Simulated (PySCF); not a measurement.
**A workflow on CH5AlS (SMILES C[S][AlH2])**

We compute a geometry optimisation (HF-D3(BJ)/SBKJC), then vibrational wavenumbers, then the energy (DF-CCSD(T)/ANO-R1), then the vertical excitations (TD-B3LYP/pcSseg-1) of CH5AlS. The job is set up through a Python script.

The results are computed with PySCF 2.14.0.

## (1) Starting point

CH5AlS: 8 atoms, total charge 0, spin state singlet. SMILES: `C[S][AlH2]`. All atoms were displaced at random from a relaxed shape. The run starts from this shape.

Bond lengths: C1–S2 1.946 Å, S2–Al3 2.288 Å, C1–H4 1.174 Å, C1–H5 1.014 Å, C1–H6 0.998 Å, Al3–H7 1.587 Å, Al3–H8 1.455 Å. Angles: C1–S2–Al3 98.0°, S2–C1–H4 108.6°, S2–C1–H5 112.9°, S2–C1–H6 108.2°, S2–Al3–H7 111.0°, S2–Al3–H8 111.6°, H4–C1–H5 109.3°, H4–C1–H6 96.5°, H5–C1–H6 119.8°, H7–Al3–H8 137.4°.

## (2) A structure relaxation at HF-D3(BJ)/SBKJC (density fitting, core potential, IEF-PCM acetonitrile) (run 1)

Input file run.py:

```python
from pyscf import gto, solvent
from pyscf.geomopt.geometric_solver import kernel as optimise

molecule = gto.Mole()
molecule.atom = [
    ('C', (-0.643671, 1.095359, -0.502909)),
    ('S', (-1.146545, -0.447448, 0.571079)),
    ('Al', (0.912598, -1.439374, 0.686126)),
    ('H', (-1.329258, 1.127572, -1.455038)),
    ('H', (0.328412, 1.075779, -0.789976)),
    ('H', (-1.016260, 1.912298, -0.067462)),
    ('H', (1.998665, -0.585136, -0.094351)),
    ('H', (0.881759, -2.644775, 1.499830)),
]
molecule.max_memory = 1860
molecule.verbose = 4
molecule.basis = 'sbkjc'
molecule.spin = 0
molecule.ecp = {'C': 'sbkjc', 'S': 'sbkjc', 'Al': 'sbkjc'}
molecule.build()

hf = molecule.RHF()
hf = hf.density_fit()
hf = hf.PCM()
hf.with_solvent.method = 'IEF-PCM'
hf.with_solvent.eps = 35.688
hf.disp = 'd3bj'
converged, mol_eq = optimise(hf, maxsteps=100)
print('converged:', converged)
print(mol_eq.tostring())

hf.reset(mol_eq)
molecule = mol_eq
hf.kernel()
energy = hf.e_tot
print(f'total energy: {energy:.8f} hartree')
```

The run is started by

```bash
$ OMP_NUM_THREADS=1 python run.py
```

Output:

```text
PySCF version 2.14.0

[INPUT] num. atoms = 8
[INPUT] num. electrons = 18
[INPUT] charge = 0
[INPUT] spin (= nelec alpha-beta = 2S) = 0
[INPUT] symmetry False subgroup None
[INPUT] Mole.unit = angstrom
[INPUT] Symbol           X                Y                Z      unit          X                Y                Z       unit  Magmom
[INPUT]  1 C     -0.643671000000   1.095359000000  -0.502909000000 AA   -1.216361904325   2.069928518077  -0.950360275579 Bohr   0.0
[INPUT]  2 S     -1.146545000000  -0.447448000000   0.571079000000 AA   -2.166656039489  -0.845554174984   1.079182905490 Bohr   0.0
[INPUT]  3 Al     0.912598000000  -1.439374000000   0.686126000000 AA    1.724560281826  -2.720022650820   1.296590226943 Bohr   0.0
[INPUT]  4 H     -1.329258000000   1.127572000000  -1.455038000000 AA   -2.511933568887   2.130802265728  -2.749623320835 Bohr   0.0
[INPUT]  5 H      0.328412000000   1.075779000000  -0.789976000000 AA    0.620608736021   2.032927680558  -1.492838284979 Bohr   0.0
[INPUT]  6 H     -1.016260000000   1.912298000000  -0.067462000000 AA   -1.920453071350   3.613719488554  -0.127484703815 Bohr   0.0
[INPUT]  7 H      1.998665000000  -0.585136000000  -0.094351000000 AA    3.776929464754  -1.105746785624  -0.178297549579 Bohr   0.0
[INPUT]  8 H      0.881759000000  -2.644775000000   1.499830000000 AA    1.666283017870  -4.997900411097   2.834267933406 Bohr   0.0

nuclear repulsion = 30.9570240736869
number of shells = 22
number of NR pGTOs = 63
number of NR cGTOs = 34
basis = sbkjc
ecp = {'C': 'sbkjc', 'S': 'sbkjc', 'Al': 'sbkjc'}
Create scanner for <class 'pyscf.solvent.grad.pcm.PCMGradients'>
Create scanner for <class 'pyscf.solvent._attach_solvent.PCMDFRHF'>

maxiter                   100
----------------------------------------------------------
Custom engine selected.
Bonds will be generated from interatomic distances less than 1.20 times sum of covalent radii
24 internal coordinates being used (instead of 24 Cartesians)
Internal coordinate system (atoms numbered from 1):
Distance 1-2
Distance 1-4
Distance 1-5
Distance 1-6
Distance 2-3
Distance 3-7
Distance 3-8
Angle 2-1-4
Angle 2-1-5
Angle 2-1-6
Angle 4-1-5
Angle 4-1-6
Angle 5-1-6
Angle 1-2-3
Angle 2-3-8
Angle 7-3-8
Out-of-Plane 3-2-7-8
Dihedral 4-1-2-3
Dihedral 5-1-2-3
Dihedral 6-1-2-3
Dihedral 1-2-3-7
Dihedral 1-2-3-8
Translation-X 1-8
Translation-Y 1-8
Translation-Z 1-8
Rotation-A 1-8
Rotation-B 1-8
Rotation-C 1-8
> ===== Optimization Info: ====
> Job type: Energy minimization
> Maximum number of optimization cycles: 100
> Initial / maximum trust radius (Angstrom): 0.100 / 0.300
> Convergence Criteria:
> Will converge when all 5 criteria are reached:
>  |Delta-E| < 1.00e-06
>  RMS-Grad  < 3.00e-04
>  Max-Grad  < 4.50e-04
>  RMS-Disp  < 1.20e-03
>  Max-Disp  < 1.80e-03
> === End Optimization Info ===

Geometry optimization cycle 1
Cartesian coordinates (Angstrom)
 Atom        New coordinates             dX        dY        dZ
   C  -0.643671   1.095359  -0.502909    0.000000  0.000000  0.000000
   S  -1.146545  -0.447448   0.571079    0.000000  0.000000  0.000000
  Al   0.912598  -1.439374   0.686126    0.000000  0.000000  0.000000
[... 4 lines of this table left out ...]
   H   0.881759  -2.644775   1.499830    0.000000  0.000000  0.000000

WARN: Mole.unit (angstrom) is changed to Bohr

New geometry
   1 C     -0.643671000000   1.095359000000  -0.502909000000 AA   -1.216361904325   2.069928518077  -0.950360275579 Bohr
   2 S     -1.146545000000  -0.447448000000   0.571079000000 AA   -2.166656039489  -0.845554174984   1.079182905490 Bohr
   3 Al     0.912598000000  -1.439374000000   0.686126000000 AA    1.724560281826  -2.720022650820   1.296590226943 Bohr
[... 4 lines of this table left out ...]
   8 H      0.881759000000  -2.644775000000   1.499830000000 AA    1.666283017870  -4.997900411097   2.834267933406 Bohr

******** <class 'pyscf.scf.hf.PCMDFRHF_Scanner'> ********
method = PCMDFRHF_Scanner
initial guess = minao
damping factor = 0
level_shift factor = 0
DIIS = <class 'pyscf.scf.diis.CDIIS'>
diis_start_cycle = 1
diis_space = 8
diis_damp = 0
SCF conv_tol = 1e-09
SCF conv_tol_grad = None
SCF max_cycles = 50
direct_scf = False
******** <class 'pyscf.solvent.pcm.PCM'> (In testing) ********

WARN: PCM is an experimental feature. It is still in testing.
Features and APIs may be changed in the future.

lebedev_order = 29 (302 grids per sphere)
eps = 35.688
frozen = False
Set gradient conv threshold to 3.16228e-05
Initial guess from minao.
******** <class 'pyscf.df.df.DF'> ********
auxbasis = None
ETB for S: l = 0, exps = 0.19878 * 2^n , n = 0..4
ETB for S: l = 1, exps = 0.19878 * 2^n , n = 0..4
ETB for S: l = 2, exps = 0.19878 * 2^n , n = 0..4
ETB for C: l = 0, exps = 0.2256 * 2^n , n = 0..5
ETB for C: l = 1, exps = 0.2256 * 2^n , n = 0..5
ETB for C: l = 2, exps = 0.2256 * 2^n , n = 0..5
ETB for Al: l = 0, exps = 0.09748 * 2^n , n = 0..4
ETB for Al: l = 1, exps = 0.09748 * 2^n , n = 0..4
ETB for Al: l = 2, exps = 0.09748 * 2^n , n = 0..4
ETB for H: l = 0, exps = 0.366384 * 2^n , n = 0..4

WARN: Even tempered Gaussians are generated as DF auxbasis for  S C Al H

[... 7 lines left out ...]
Solvent Energy = -0.0174055062446801
[... 7 lines left out ...]
Solvent Energy = -0.0172001892318329
[... 7 lines left out ...]
Solvent Energy = -0.017841649381887
[... 7 lines left out ...]
Solvent Energy = -0.0179375287977113
[... 7 lines left out ...]
Solvent Energy = -0.0179381582365481
[... 5 lines left out ...]
converged SCF energy = -20.2260362328687
[... 47 lines left out ...]
WARN: PCM is an experimental feature. It is still in testing.
[... 22 lines left out ...]
Solvent Energy = -0.0210356913758802
[... 9 lines left out ...]
Solvent Energy = -0.0176285882885902
[... 7 lines left out ...]
Solvent Energy = -0.0175565519826853
[... 7 lines left out ...]
Solvent Energy = -0.0175460860276634
[... 7 lines left out ...]
Solvent Energy = -0.0175459927657346
[... 5 lines left out ...]
converged SCF energy = -20.2546123048126
[... 67 lines left out ...]
WARN: Even tempered Gaussians are generated as DF auxbasis for  S C Al H
[... 8 lines left out ...]
Solvent Energy = -0.0170234634502026
[... 7 lines left out ...]
Solvent Energy = -0.0170869712499016
[... 7 lines left out ...]
Solvent Energy = -0.0171032208340077
[... 7 lines left out ...]
Solvent Energy = -0.0171037994773349
[... 7 lines left out ...]
Solvent Energy = -0.0171038885258851
[... 49 lines left out ...]
WARN: PCM is an experimental feature. It is still in testing.
[... 22 lines left out ...]
Solvent Energy = -0.0168788613758579
[... 9 lines left out ...]
Solvent Energy = -0.0168783708085956
[... 7 lines left out ...]
Solvent Energy = -0.0168573126901076
[... 7 lines left out ...]
Solvent Energy = -0.0168558368446564
[... 5 lines left out ...]
converged SCF energy = -20.2559783915045
[... 67 lines left out ...]
WARN: Even tempered Gaussians are generated as DF auxbasis for  S C Al H
[... 8 lines left out ...]
Solvent Energy = -0.0166971432060211
[... 7 lines left out ...]
Solvent Energy = -0.0166928630003563
[... 7 lines left out ...]
Solvent Energy = -0.0166917945804564
[... 7 lines left out ...]
Solvent Energy = -0.0166917277760737
[... 49 lines left out ...]
WARN: PCM is an experimental feature. It is still in testing.
[... 22 lines left out ...]
Solvent Energy = -0.0166282002028002
[... 9 lines left out ...]
Solvent Energy = -0.0166110757501379
[... 7 lines left out ...]
Solvent Energy = -0.0166091742494146
[... 7 lines left out ...]
Solvent Energy = -0.0166093677005023
[... 49 lines left out ...]
WARN: PCM is an experimental feature. It is still in testing.
[... 22 lines left out ...]
Solvent Energy = -0.0165978235039582
[... 9 lines left out ...]
Solvent Energy = -0.016582783189045
[... 7 lines left out ...]
Solvent Energy = -0.0165829101914617
[... 5 lines left out ...]
converged SCF energy = -20.2560354356615
[... 67 lines left out ...]
WARN: Even tempered Gaussians are generated as DF auxbasis for  S C Al H
[... 8 lines left out ...]
Solvent Energy = -0.0165757693006834
[... 7 lines left out ...]
Solvent Energy = -0.0165759549141942
[... 7 lines left out ...]
Solvent Energy = -0.0165756553989817
[... 49 lines left out ...]
WARN: PCM is an experimental feature. It is still in testing.
[... 22 lines left out ...]
Solvent Energy = -0.0165799181921092
[... 9 lines left out ...]
Solvent Energy = -0.0165751995323648
[... 7 lines left out ...]
Solvent Energy = -0.0165750671633755
[... 5 lines left out ...]
converged SCF energy = -20.2560365133709
[... 32 lines left out ...]
******** <class 'pyscf.scf.hf.PCMDFRHF_Scanner'> ********
method = PCMDFRHF_Scanner
initial guess = minao
damping factor = 0
level_shift factor = 0
DIIS = <class 'pyscf.scf.diis.CDIIS'>
diis_start_cycle = 1
diis_space = 8
diis_damp = 0
SCF conv_tol = 1e-09
SCF conv_tol_grad = None
SCF max_cycles = 50
direct_scf = False
******** <class 'pyscf.solvent.pcm.PCM'> (In testing) ********

WARN: PCM is an experimental feature. It is still in testing.
Features and APIs may be changed in the future.

lebedev_order = 29 (302 grids per sphere)
eps = 35.688
frozen = False
Set gradient conv threshold to 3.16228e-05
******** <class 'pyscf.df.df.DF'> ********
auxbasis = None
ETB for S: l = 0, exps = 0.19878 * 2^n , n = 0..4
ETB for S: l = 1, exps = 0.19878 * 2^n , n = 0..4
ETB for S: l = 2, exps = 0.19878 * 2^n , n = 0..4
ETB for C: l = 0, exps = 0.2256 * 2^n , n = 0..5
ETB for C: l = 1, exps = 0.2256 * 2^n , n = 0..5
ETB for C: l = 2, exps = 0.2256 * 2^n , n = 0..5
ETB for Al: l = 0, exps = 0.09748 * 2^n , n = 0..4
ETB for Al: l = 1, exps = 0.09748 * 2^n , n = 0..4
ETB for Al: l = 2, exps = 0.09748 * 2^n , n = 0..4
ETB for H: l = 0, exps = 0.366384 * 2^n , n = 0..4

WARN: Even tempered Gaussians are generated as DF auxbasis for  S C Al H

PCM E_diel = -0.0165767414506838
Solvent Energy = -0.0165767414506838
Calc dispersion correction with DFTD3.
Parameters: xc=hf, version=d3bj, atm=False
init E= -20.2560425075665
  HOMO = -0.353458184756642  LUMO = 0.0583902092863566  gap/eV = 11.20697
PCM E_diel = -0.01657487339129
Solvent Energy = -0.01657487339129
cycle= 1 E= -20.2560365885657  delta_E= 5.92e-06  |g|= 0.000315  |ddm|= 0.00143
  HOMO = -0.353447103600677  LUMO = 0.0583955219213135  gap/eV = 11.20681
PCM E_diel = -0.0165750334589326
Solvent Energy = -0.0165750334589326
cycle= 2 E= -20.2560366557164  delta_E= -6.72e-08  |g|= 0.000112  |ddm|= 0.00063
  HOMO = -0.353456377617937  LUMO = 0.0583930578041736  gap/eV = 11.20699
PCM E_diel = -0.0165751413546898
Solvent Energy = -0.0165751413546898
cycle= 3 E= -20.2560366668807  delta_E= -1.12e-08  |g|= 1.33e-05  |ddm|= 0.000419
  HOMO = -0.353451597367411  LUMO = 0.0583936456496226  gap/eV = 11.20688
PCM E_diel = -0.0165749495729341
Solvent Energy = -0.0165749495729341
cycle= 4 E= -20.2560366670474  delta_E= -1.67e-10  |g|= 4.05e-06  |ddm|= 5.64e-05
  HOMO = -0.353453449332929  LUMO = 0.0583935017673358  gap/eV = 11.20693
PCM E_diel = -0.0165749718008092
Solvent Energy = -0.0165749718008092
Extra cycle  E= -20.2560366670603  delta_E= -1.29e-11  |g|= 1.67e-06  |ddm|= 1.18e-05
converged SCF energy = -20.2560366670603

******** <class 'pyscf.grad.rhf.PCMGradients_Scanner'> for <class 'pyscf.scf.hf.PCMDFRHF_Scanner'> ********
unit = Eh/Bohr
Calc dispersion correction with DFTD3.
Parameters: xc=hf, version=d3bj, atm=False
--------------- PCMDFRHF_Scanner (+PCM) gradients ---------------
         x                y                z
0 C    -0.0000021925    -0.0000057386     0.0000019708
1 S    -0.0000355494    -0.0000036095    -0.0000097846
2 Al     0.0000116272     0.0000299836    -0.0000077116
[... 4 lines of this table left out ...]
7 H     0.0000202183    -0.0000113984    -0.0000020072
----------------------------------------------
cycle 10: E = -20.2560366671  dE = -1.53689e-07  norm(grad) = 6.24419e-05
Step    9 : Displace = 9.034e-04/1.467e-03 (rms/max) Trust = 3.000e-01 (=) Grad = 2.208e-05/3.705e-05 (rms/max) E (change) = -20.2560366671 (-1.537e-07) Quality = 1.645
Hessian Eigenvalues: 1.35643e-02 2.28896e-02 2.96502e-02 ... 3.57992e-01 4.55360e-01 4.87938e-01
Converged! =D

converged: True
C          -0.75041480        1.13529084       -0.56807989
S          -1.08102098       -0.38370669        0.49782418
Al          0.90302726       -1.42171595        0.69302788
[... 4 lines of this table left out ...]
H           0.88229958       -2.76135415        1.56335771

******** <class 'pyscf.solvent._attach_solvent.PCMDFRHF'> ********
method = PCMDFRHF
initial guess = minao
damping factor = 0
level_shift factor = 0
DIIS = <class 'pyscf.scf.diis.CDIIS'>
diis_start_cycle = 1
diis_space = 8
diis_damp = 0
SCF conv_tol = 1e-09
SCF conv_tol_grad = None
SCF max_cycles = 50
direct_scf = False
******** <class 'pyscf.solvent.pcm.PCM'> (In testing) ********

WARN: PCM is an experimental feature. It is still in testing.
Features and APIs may be changed in the future.

lebedev_order = 29 (302 grids per sphere)
eps = 35.688
frozen = False
Set gradient conv threshold to 3.16228e-05
Initial guess from minao.
******** <class 'pyscf.df.df.DF'> ********
auxbasis = None
ETB for S: l = 0, exps = 0.19878 * 2^n , n = 0..4
ETB for S: l = 1, exps = 0.19878 * 2^n , n = 0..4
ETB for S: l = 2, exps = 0.19878 * 2^n , n = 0..4
ETB for C: l = 0, exps = 0.2256 * 2^n , n = 0..5
ETB for C: l = 1, exps = 0.2256 * 2^n , n = 0..5
ETB for C: l = 2, exps = 0.2256 * 2^n , n = 0..5
ETB for Al: l = 0, exps = 0.09748 * 2^n , n = 0..4
ETB for Al: l = 1, exps = 0.09748 * 2^n , n = 0..4
ETB for Al: l = 2, exps = 0.09748 * 2^n , n = 0..4
ETB for H: l = 0, exps = 0.366384 * 2^n , n = 0..4

WARN: Even tempered Gaussians are generated as DF auxbasis for  S C Al H

PCM E_diel = -0.000280282008746835
Solvent Energy = -0.000280282008746835
Calc dispersion correction with DFTD3.
Parameters: xc=hf, version=d3bj, atm=False
init E= -18.5058561906391
  HOMO = -0.14396414709643  LUMO = 0.0555468338734162  gap/eV = 5.42897
PCM E_diel = -0.0155567188089103
Solvent Energy = -0.0155567188089103
cycle= 1 E= -20.1917244683773  delta_E= -1.69  |g|= 0.379  |ddm|= 3.22
  HOMO = -0.375000338684125  LUMO = 0.0511314408160484  gap/eV = 11.59564
PCM E_diel = -0.0152836739730708
Solvent Energy = -0.0152836739730708
cycle= 2 E= -20.2478258902576  delta_E= -0.0561  |g|= 0.158  |ddm|= 0.649
  HOMO = -0.357097553936131  LUMO = 0.0552167135163353  gap/eV = 11.21964
PCM E_diel = -0.0158575282985486
Solvent Energy = -0.0158575282985486
cycle= 3 E= -20.2555391562421  delta_E= -0.00771  |g|= 0.0256  |ddm|= 0.189
  HOMO = -0.352047390018048  LUMO = 0.0584347157838958  gap/eV = 11.16979
PCM E_diel = -0.0162957133049086
Solvent Energy = -0.0162957133049086
cycle= 4 E= -20.2560208302405  delta_E= -0.000482  |g|= 0.00394  |ddm|= 0.0808
  HOMO = -0.353946250637485  LUMO = 0.058334008314336  gap/eV = 11.21872
PCM E_diel = -0.0164904630633313
Solvent Energy = -0.0164904630633313
cycle= 5 E= -20.2560343673236  delta_E= -1.35e-05  |g|= 0.0015  |ddm|= 0.0137
  HOMO = -0.353487078434648  LUMO = 0.0583780961077693  gap/eV = 11.20742
PCM E_diel = -0.0165534164508798
Solvent Energy = -0.0165534164508798
cycle= 6 E= -20.2560364898585  delta_E= -2.12e-06  |g|= 0.00037  |ddm|= 0.00737
  HOMO = -0.35345565522191  LUMO = 0.0583953639144059  gap/eV = 11.20704
PCM E_diel = -0.0165739924922409
Solvent Energy = -0.0165739924922409
cycle= 7 E= -20.256036662237  delta_E= -1.72e-07  |g|= 6.29e-05  |ddm|= 0.0026
  HOMO = -0.353453504595763  LUMO = 0.0583933477903444  gap/eV = 11.20692
PCM E_diel = -0.0165752526025753
Solvent Energy = -0.0165752526025753
cycle= 8 E= -20.2560366668395  delta_E= -4.6e-09  |g|= 1.25e-05  |ddm|= 0.000392
  HOMO = -0.353453010225558  LUMO = 0.0583935676184184  gap/eV = 11.20692
PCM E_diel = -0.0165749698421546
Solvent Energy = -0.0165749698421546
cycle= 9 E= -20.2560366670571  delta_E= -2.18e-10  |g|= 2.49e-06  |ddm|= 5.77e-05
  HOMO = -0.353453358896523  LUMO = 0.0583934956244065  gap/eV = 11.20692
PCM E_diel = -0.0165749560640417
Solvent Energy = -0.0165749560640417
Extra cycle  E= -20.2560366670623  delta_E= -5.23e-12  |g|= 1.03e-06  |ddm|= 6.91e-06
converged SCF energy = -20.2560366670623
total energy: -20.25603667 hartree
```

Run time: 48 s. Hardware: 1 thread of Intel Xeon Platinum 8488C (Sapphire Rapids), shared host; peak memory 0.53 GiB.

(Continued in part 2 of 2.)
